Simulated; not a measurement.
Molecular dynamics of CH₆BF

input.yaml

```yaml
crystal:
  periodic: [false, false, false]
  atoms:
    - { symbol: B, position_ang: [-0.765446, 0.011792, -0.443869] }
    - { symbol: C, position_ang: [0.675223, -0.325017, 0.410867] }
    - { symbol: H, position_ang: [-1.731193, -0.261566, 0.224403] }
    - { symbol: H, position_ang: [-0.676598, -0.341856, -1.593378] }
    - { symbol: H, position_ang: [0.212284, 0.969692, 0.071288] }
    - { symbol: F, position_ang: [-0.57352, 1.636596, -0.408661] }
    - { symbol: H, position_ang: [1.65588, -0.160959, -0.062573] }
    - { symbol: H, position_ang: [0.727806, -0.12337, 1.491335] }
    - { symbol: H, position_ang: [0.475366, -1.405215, 0.310589] }
magnetization:
  spin_polarized: true
basis:
  gaussian: { orbitals: def2-SVP }
hamiltonian:
  xc: pbe0
  dispersion: d4
md:
  timestep: 0.5
  n_steps: 200
  ensemble: nve
  temperature: 100.0
  initial_velocities: maxwell_boltzmann
  seed: 11989
```

Run as:

```bash
$ dft run input.yaml --threads 2 --pin off --max-ram 3072MiB --backend cpu --events-out ev --progress --plain --runs-dir out
```

It starts at the highest image of a converged band, a first-order saddle point between two minima.

Output, in part (step lines, the closing report, with atoms numbered from 0):

```
md step     0: t =     0.00 fs  T =   100.0 K  F+E_penalty+E_count = -4518.45671536 eV  E_kin = 0.090482 eV  conserved = -4518.36623336 eV  (26 SCF iters)
md step     1: t =     0.50 fs  T =    99.2 K  F+E_penalty+E_count = -4518.45593947 eV  E_kin = 0.089723 eV  conserved = -4518.36621600 eV  (25 SCF iters)
md step     2: t =     1.00 fs  T =    96.8 K  F+E_penalty+E_count = -4518.45378044 eV  E_kin = 0.087608 eV  conserved = -4518.36617257 eV  (25 SCF iters)
md step     3: t =     1.50 fs  T =    93.7 K  F+E_penalty+E_count = -4518.45091128 eV  E_kin = 0.084795 eV  conserved = -4518.36611588 eV  (25 SCF iters)
md step     4: t =     2.00 fs  T =    90.8 K  F+E_penalty+E_count = -4518.44821382 eV  E_kin = 0.082151 eV  conserved = -4518.36606330 eV  (25 SCF iters)
md step     5: t =     2.50 fs  T =    88.9 K  F+E_penalty+E_count = -4518.44650963 eV  E_kin = 0.080479 eV  conserved = -4518.36603058 eV  (25 SCF iters)
md step     6: t =     3.00 fs  T =    88.7 K  F+E_penalty+E_count = -4518.44631686 eV  E_kin = 0.080291 eV  conserved = -4518.36602575 eV  (25 SCF iters)
md step     7: t =     3.50 fs  T =    90.3 K  F+E_penalty+E_count = -4518.44772610 eV  E_kin = 0.081680 eV  conserved = -4518.36604617 eV  (29 SCF iters)
[... lines left out ...]
Total energy: -4518.65092300 eV, -166.0573585687 hartree
Atom 0 at    -0.599083    -0.942336    -0.365021 Å, force    -0.969916    -0.215579    -0.645755 eV/Å
Atom 1 at     0.696918    -0.921718     0.452586 Å, force     0.232188     0.236794     0.273893 eV/Å
Atom 2 at    -1.703558    -0.740119     0.121387 Å, force     0.294151    -0.030592    -0.044983 eV/Å
Atom 3 at    -0.579533    -1.208059    -1.564382 Å, force     0.047371     0.099992     0.311327 eV/Å
Atom 4 at     0.007930     2.993779    -0.851770 Å, force     0.426647     0.231764    -0.258210 eV/Å
Atom 5 at    -0.691633     2.579403    -0.438269 Å, force    -0.415911    -0.356449     0.256255 eV/Å
Atom 6 at     1.487517    -0.459258    -0.146590 Å, force     0.352646     0.053192    -0.031428 eV/Å
Atom 7 at     0.589217    -0.399153     1.403737 Å, force     0.069749     0.185316     0.291413 eV/Å
Atom 8 at     1.045502    -1.937763     0.694639 Å, force    -0.036925    -0.204438    -0.152512 eV/Å
Dipole moment:     0.431102     0.210022    -0.078935 e Å
```

The steps, from the saved trajectory:

| time (fs) | T (K) | potential energy less start (eV) | conserved less start (meV/atom) |
| --- | --- | --- | --- |
| 0.0 | 100 | 0.000 | 0.00 |
| 3.0 | 89 | 0.010 | 0.02 |
| 6.0 | 110 | -0.009 | 0.02 |
| 9.0 | 175 | -0.068 | 0.02 |
| 12.0 | 305 | -0.185 | 0.01 |
| 15.0 | 433 | -0.302 | 0.00 |
| 18.0 | 518 | -0.379 | -0.01 |
| 21.0 | 546 | -0.404 | -0.01 |
| 24.0 | 518 | -0.378 | 0.01 |
| 27.0 | 491 | -0.354 | -0.01 |
| 30.0 | 437 | -0.305 | 0.01 |
| 33.0 | 393 | -0.265 | 0.00 |
| 36.0 | 362 | -0.236 | 0.02 |
| 39.0 | 378 | -0.252 | 0.00 |
| 42.0 | 406 | -0.277 | 0.00 |
| 45.0 | 423 | -0.292 | 0.00 |
| 48.0 | 417 | -0.286 | 0.01 |
| 51.0 | 414 | -0.284 | 0.01 |
| 54.0 | 417 | -0.287 | -0.01 |
| 57.0 | 386 | -0.259 | 0.01 |
| 60.0 | 340 | -0.217 | 0.01 |
| 63.0 | 310 | -0.190 | 0.02 |
| 66.0 | 333 | -0.211 | 0.00 |
| 69.0 | 375 | -0.248 | 0.00 |
| 72.0 | 389 | -0.262 | 0.00 |
| 75.0 | 373 | -0.247 | 0.00 |
| 78.0 | 355 | -0.231 | 0.00 |
| 81.0 | 350 | -0.226 | 0.01 |
| 84.0 | 346 | -0.223 | 0.01 |
| 87.0 | 318 | -0.197 | 0.00 |
| 90.0 | 281 | -0.164 | 0.01 |
| 93.0 | 265 | -0.150 | 0.01 |
| 96.0 | 286 | -0.168 | 0.01 |
| 99.0 | 314 | -0.193 | 0.00 |

The run went to its last step. The conserved energy stayed within 0.027 meV per atom of its start (net change 0.012 meV per atom), so the integration is sound. The kinetic energy rose, since the run started high on the potential surface and went downhill. It ends in pieces (CH5B + FH), so much of that is their flight and rotation, not heat. A run of 0.1 ps of so small a system gives no equilibrium averages. The orbitals stay closed-shell, which can raise the energy where a bond breaks towards radicals; this wasn't checked here.

Between its relaxed ends the band would form B1–F6, C2–H5 and break B1–C2, H5–F6. These pairs go: B1–F6 1.64 → 3.52 Å, C2–H5 1.42 → 4.18 Å, B1–C2 1.71 → 1.53 Å, H5–F6 1.14 → 0.91 Å. In the last frame they stand as before the step (other bonds may differ from the relaxed reactants and products). It ends as CH5B + FH. Pairs count as bonded within 1.25 times the sum of covalent radii (0.12 Å more for H–H).

Last frame:

```xyz
9
Properties=species:S:1:pos:R:3
B -0.599 -0.942 -0.365
C 0.697 -0.922 0.453
H -1.704 -0.740 0.121
H -0.580 -1.208 -1.564
H 0.008 2.994 -0.852
F -0.692 2.579 -0.438
H 1.488 -0.459 -0.147
H 0.589 -0.399 1.404
H 1.046 -1.938 0.695
```

Time of the run: 4.2 min on 2 threads of Arm Neoverse V2, on a shared host, peak memory 0.15 GiB.
